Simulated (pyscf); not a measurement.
**Routes from hydrogen isocyanide (C⁻≡NH⁺) + hydrogen (H₂)**

Candidate steps break at most two bonds and form at most two. Each was searched with GFN2-xTB (tblite) first. PySCF, gas phase, ωB97X-D3(BJ)/def2-SVP geometries. Energies: ωB97M-D3(BJ)/def2-TZVP, kcal/mol, from the separated reactants, singlet surface; ΔG‡ with ideal gas, 1 atm, RRHO with modes under 100 cm⁻¹ raised to 100, one conformer, R ln 2 for chiral ones without a mode under 150 cm⁻¹.

| products | type | ΔE‡ | ΔE | ΔG‡ 298 K | ΔG‡ 900 K | ν‡ (cm⁻¹) |
|---|---|---|---|---|---|---|
| H₂C=NH | insertion | 62.2 | -30.7 | 70.4 | 87.1 | 1782i |
| [HC–NH₂] [singlet] | addition across a multiple bond or ene-type step | 75.7 | +2.9 | 83.7 | 99.4 | 1847i |

Plain bond fissions and candidates not yet searched are not listed, and one of them may be faster. Each barrier is that of the saddle found; lower ones may exist.
